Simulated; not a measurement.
GaS (P6₃/mmc, No. 194)

The numbers are results of PBE-D3(BJ) (PAW), not measurements.

Cell: relaxed at this level.

- interlayer binding energy = 18.3 meV/Å²
- layer repeat distance = 7.724 Å
- gap between the layers = 3.099 Å

Spin–orbit coupling is not included.

Static lattice: no zero-point or thermal effects.

Computing time: around 4 core-minutes (rough).

The program is a code for electronic structure.
